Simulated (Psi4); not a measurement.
# CH4BCl (SMILES CBCl) at HF/cc-pCVTZ (density fitting, sweep point 4), part 2 of 2

Psi4 1.11. The steps go on from the part before.

## (3) The distorted shape, same level

The input, ch4bcl.py:

```python
import psi4

psi4.set_memory(1600000000)
psi4.set_num_threads(1)
psi4.set_output_file('run.log', False)

molecule = psi4.geometry("""
C     -0.588698     0.279597     0.086056
B      0.807402    -0.357603     0.291056
Cl     1.005202    -1.900603     1.093256
H     -1.424198    -0.317703     0.450656
H     -0.767500     0.541800    -1.191000
H     -0.607798     1.259197     0.580356
H      1.815602     0.165097    -0.078844
units angstrom
symmetry c1
""")

psi4.set_options(dict(basis='cc-pCVTZ', reference='rhf', puream=True, scf_type='df'))

energy_value = psi4.energy('hf')
print(f'total energy {energy_value:.8f} hartree = {energy_value * 27.211386:.5f} eV')
for k, v in sorted(psi4.core.scalar_variables().items()):
    print(f'{k:45s} {v:18.10f}')
```

The run is started by

```sh
$ python ch4bcl.py
```

run.log:

```text
h
    h
    h

    -----------------------------------------------------------------------

    Memory:     1.5 GiB
    Threads:    1
                ecpint, einsums, f̶o̶r̶t̶e̶, gauxc, gcp, g̶d̶m̶a̶, geometric, g̶p̶u̶_̶d̶f̶c̶c̶,
                i̶n̶t̶e̶g̶r̶a̶t̶o̶r̶x̶x̶, i̶p̶i̶, libefp, m̶d̶i̶, m̶p̶2̶d̶, m̶r̶c̶c̶, ooo,
                o̶p̶e̶n̶f̶e̶r̶m̶i̶o̶n̶p̶s̶i̶4̶, pcmsolver, p̶s̶i̶4̶f̶o̶c̶k̶c̶i̶, p̶s̶i̶x̶a̶s̶,
                p̶y̶e̶i̶n̶s̶u̶m̶s̶, r̶e̶s̶p̶, s̶i̶m̶i̶n̶t̶, s̶n̶s̶m̶p̶2̶,
                v̶2̶r̶d̶m̶_̶c̶a̶s̶s̶c̶f̶

   => Loading Basis Set <=

    Name: CC-PCVTZ
    Role: ORBITAL
    Keyword: BASIS

         ---------------------------------------------------------
                                   SCF
                              RHF Reference
                        1 Threads,   1525 MiB Core
         ---------------------------------------------------------

  ==> Geometry <==

    Molecular point group: c1
    Full point group: C1

    Geometry (in Angstrom), charge = 0, multiplicity = 1:

       Center              X                  Y                   Z               Mass
    ------------   -----------------  -----------------  -----------------  -----------------
         C           -1.168992166069     1.333991202989    -0.594907916893    12.000000000000
         B            0.227107833931     0.696791202989    -0.389907916893    11.009305360000
         CL           0.424907833931    -0.846208797011     0.412292083107    34.968852682000
         H           -2.004492166069     0.736691202989    -0.230307916893     1.007825032230
         H           -1.347794166069     1.596194202989    -1.871963916893     1.007825032230
         H           -1.188092166069     2.313591202989    -0.100607916893     1.007825032230
         H            1.235307833931     1.219491202989    -0.759807916893     1.007825032230

  Running in c1 symmetry.

  Rotational constants: A =      1.38114  B =      0.16935  C =      0.15599 [cm^-1]
  Rotational constants: A =  41405.58261  B =   5076.97298  C =   4676.31802 [MHz]
  Nuclear repulsion =   82.843254642682624

  Charge       = 0
  Multiplicity = 1
  Electrons    = 32
  Nalpha       = 16
  Nbeta        = 16

  ==> Algorithm <==

  SCF Algorithm Type is DF.
  DIIS enabled.
  MOM disabled.
  Fractional occupation disabled.
  Guess Type is SAD.
  Energy threshold   = 1.00e-06
  Density threshold  = 1.00e-06
  Integral threshold = 1.00e-12

  ==> Primary Basis <==

  Basis Set: CC-PCVTZ
    Blend: CC-PCVTZ
    Number of shells: 73
    Number of basis functions: 201
    Number of Cartesian functions: 227
    Spherical Harmonics?: true
    Max angular momentum: 3

   => Loading Basis Set <=

    Name: (CC-PCVTZ AUX)
    Role: JKFIT
    Keyword: DF_BASIS_SCF

  ==> Integral Setup <==

  DFHelper Memory: AOs need 0.108 GiB; user supplied 1.118 GiB.
  SCF_SUBTYPE=INCORE selected. In-core MEM_DF algorithm will be used.
  Using in-core AOs.

  ==> MemDFJK: Density-Fitted J/K Matrices <==

    J tasked:                   Yes
    K tasked:                   Yes
    wK tasked:                   No
    Memory [MiB]:              1144
    Algorithm:                 Core
    Schwarz Cutoff:           1E-12
    Mask sparsity (%):       6.5097
    Fitting Condition:        1E-10

   => Auxiliary Basis Set <=

  Basis Set: (CC-PCVTZ AUX)
    Blend: DEF2-UNIVERSAL-JKFIT
    Number of shells: 112
    Number of basis functions: 350
    Number of Cartesian functions: 413
    Spherical Harmonics?: true
    Max angular momentum: 4

  Minimum eigenvalue in the overlap matrix is 8.5109143518E-04.
  Reciprocal condition number of the overlap matrix is 1.2152594252E-04.
    Using symmetric orthogonalization.

  ==> Pre-Iterations <==

  SCF Guess: Superposition of Atomic Densities via on-the-fly atomic UHF (no occupation information).

   -------------------------
    Irrep   Nso     Nmo
   -------------------------
     A        201     201
   -------------------------
    Total     201     201
   -------------------------

  ==> Iterations <==

                           Total Energy        Delta E     RMS |[F,P]|

   @DF-RHF iter SAD:  -523.72757487313754   -5.23728e+02   0.00000e+00
   @DF-RHF iter   1:  -524.35894402498889   -6.31369e-01   1.92058e-03 DIIS/ADIIS
   @DF-RHF iter   2:  -524.42929568579450   -7.03517e-02   8.21924e-04 DIIS/ADIIS
   @DF-RHF iter   3:  -524.44301791557734   -1.37222e-02   1.54907e-04 DIIS/ADIIS
   @DF-RHF iter   4:  -524.44431533564648   -1.29742e-03   5.41953e-05 DIIS
   @DF-RHF iter   5:  -524.44441603619043   -1.00701e-04   1.16380e-05 DIIS
   @DF-RHF iter   6:  -524.44442402228890   -7.98610e-06   3.19776e-06 DIIS
   @DF-RHF iter   7:  -524.44442457708885   -5.54800e-07   1.09728e-06 DIIS
   @DF-RHF iter   8:  -524.44442465804798   -8.09591e-08   3.49775e-07 DIIS
  Energy and wave function converged.

  ==> Post-Iterations <==

    Orbital Energies [Eh]
    ---------------------

    Doubly Occupied:

       1A   -104.829041     2A    -11.234180     3A    -10.555968
       4A     -8.022385     5A     -8.021572     6A     -8.021277
       7A     -7.654446     8A     -1.109380     9A     -0.948251
      10A     -0.673861    11A     -0.592484    12A     -0.539140
      13A     -0.532391    14A     -0.494337    15A     -0.472493
      16A     -0.432822

    Virtual:

      17A      0.088712    18A      0.139079    19A      0.185771
      20A      0.193481    21A      0.201362    22A      0.229473
      23A      0.298095    24A      0.306567    25A      0.326350
      26A      0.337750    27A      0.370700    28A      0.376658
      29A      0.402266    30A      0.436982    31A      0.467708
      32A      0.500527    33A      0.538603    34A      0.552764
      35A      0.555352    36A      0.593749    37A      0.620523
      38A      0.623648    39A      0.638544    40A      0.662286
      41A      0.719599    42A      0.778242    43A      0.813632
      44A      0.861540    45A      0.861707    46A      0.891239
      47A      0.906699    48A      0.989906    49A      1.021299
      50A      1.068127    51A      1.110253    52A      1.134908
      53A      1.167633    54A      1.189528    55A      1.227860
      56A      1.253268    57A      1.304565    58A      1.335398
      59A      1.365523    60A      1.402399    61A      1.442600
      62A      1.464147    63A      1.503042    64A      1.532922
      65A      1.561194    66A      1.582424    67A      1.683747
      68A      1.710566    69A      1.790092    70A      1.900637
      71A      1.939739    72A      2.003818    73A      2.057628
      74A      2.060015    75A      2.108098    76A      2.156661
      77A      2.175542    78A      2.185454    79A      2.209219
      80A      2.251877    81A      2.263707    82A      2.287940
      83A      2.313866    84A      2.411703    85A      2.422968
      86A      2.455457    87A      2.522338    88A      2.553502
      89A      2.559604    90A      2.606659    91A      2.668324
      92A      2.696495    93A      2.715751    94A      2.777361
      95A      2.826763    96A      2.878544    97A      2.949625
      98A      2.998182    99A      3.061403   100A      3.076744
     101A      3.121606   102A      3.154056   103A      3.199682
     104A      3.291492   105A      3.345797   106A      3.352540
     107A      3.396858   108A      3.414218   109A      3.508639
     110A      3.536903   111A      3.551105   112A      3.575211
     113A      3.618427   114A      3.690071   115A      3.741633
     116A      3.799937   117A      3.864906   118A      3.914684
     119A      3.916621   120A      3.953640   121A      4.032942
     122A      4.054456   123A      4.086152   124A      4.167788
     125A      4.205334   126A      4.245354   127A      4.265745
     128A      4.303225   129A      4.346565   130A      4.402865
     131A      4.422456   132A      4.470620   133A      4.502051
     134A      4.619461   135A      4.657378   136A      4.780741
     137A      4.829270   138A      4.857306   139A      4.990446
     140A      5.180458   141A      5.215390   142A      5.271465
     143A      5.294498   144A      5.396886   145A      5.470242
     146A      5.549980   147A      5.566140   148A      5.997311
     149A      6.182034   150A      6.262150   151A     10.284220
     152A     10.298189   153A     10.360922   154A     10.440973
     155A     10.480325   156A     10.559571   157A     11.226332
     158A     11.571518   159A     11.750693   160A     12.660719
     161A     12.745301   162A     13.134619   163A     16.124596
     164A     16.379781   165A     16.471471   166A     16.946742
     167A     18.192225   168A     37.087037   169A     37.087279
     170A     37.087310   171A     37.088093   172A     37.093722
     173A     37.099089   174A     37.101292   175A     37.421251
     176A     37.443900   177A     37.503987   178A     37.528815
     179A     37.549078   180A     41.693839   181A     41.705996
     182A     41.765113   183A     41.837985   184A     41.895566
     185A     46.633585   186A     46.641704   187A     46.678514
     188A     46.719250   189A     46.748264   190A     55.000135
     191A     55.092204   192A     55.534084   193A     56.127063
     194A     56.591906   195A     56.862929   196A     60.323889
     197A     81.721174   198A     81.879084   199A     81.939337
     200A     86.377114   201A    103.601530

    Final Occupation by Irrep:
              A
    DOCC [    16 ]
    NA   [    16 ]
    NB   [    16 ]

  @DF-RHF Final Energy:  -524.44442465804798

   => Energetics <=

    Nuclear Repulsion Energy =             82.8432546426826235
    One-Electron Energy =                -886.3073013221014662
    Two-Electron Energy =                 279.0196220213708784
    Total Energy =                       -524.4444246580479785

Computation Completed

Properties will be evaluated at   0.000000,   0.000000,   0.000000 [a0]

Properties computed using the SCF density matrix

 Multipole Moments:

 ------------------------------------------------------------------------------------
     Multipole            Electronic (a.u.)      Nuclear  (a.u.)        Total (a.u.)
 ------------------------------------------------------------------------------------

 L = 1.  Multiply by 2.5417464519 to convert [e a0] to [Debye]
 Dipole X            :          3.4572190           -3.7039602           -0.2467412
 Dipole Y            :         -5.1377790            5.6093147            0.4715357
 Dipole Z            :          2.6172462           -2.7830173           -0.1657712
 Magnitude           :                                                    0.5574111

 ------------------------------------------------------------------------------------

	total time  =          6 seconds =       0.10 minutes
```

The script printed:

```text
total energy -524.44442466 hartree = -14270.85967 eV
CURRENT ENERGY                                   -524.4444246580
CURRENT REFERENCE ENERGY                         -524.4444246580
DD SOLVATION ENERGY                                 0.0000000000
HF KINETIC ENERGY                                 524.2174520043
HF POTENTIAL ENERGY                             -1048.6618766624
HF TOTAL ENERGY                                  -524.4444246580
HF VIRIAL RATIO                                     2.0004329742
NUCLEAR REPULSION ENERGY                           82.8432546427
ONE-ELECTRON ENERGY                              -886.3073013221
PCM POLARIZATION ENERGY                             0.0000000000
PE ENERGY                                           0.0000000000
SCF ITERATION ENERGY                             -524.4444246580
SCF ITERATIONS                                      8.0000000000
SCF TOTAL ENERGY                                 -524.4444246580
TWO-ELECTRON ENERGY                               279.0196220214
```

Wall time 7.5 s (1 thread of AMD EPYC 7R43 (Zen 3), shared host); peak memory 0.38 GiB.

## (4) Outcome

The summary covers parts 1 to 2.

At HF/cc-pCVTZ (density fitting, sweep point 4):

```
                                                         quantity          value
                                        first shape: total energy  -524.46663 Eh
                                       first shape: dipole moment         1.51 D
                                         first shape: HOMO energy      -11.74 eV
                                         first shape: LUMO energy        2.52 eV
                                       first shape: HOMO–LUMO gap       14.27 eV
                                    distorted shape: total energy  -524.44442 Eh
                                   distorted shape: dipole moment         1.42 D
                                     distorted shape: HOMO energy      -11.78 eV
                                     distorted shape: LUMO energy        2.41 eV
                                   distorted shape: HOMO–LUMO gap       14.19 eV
energy change with the C1–H5 bond stretched from 1.097 to 1.316 Å       0.604 eV
```

With the C1–H5 bond stretched from 1.097 to 1.316 Å the energy rises by 0.60 eV (58.3 kJ/mol). The first shape isn't relaxed at this level, so the change isn't measured from a minimum.
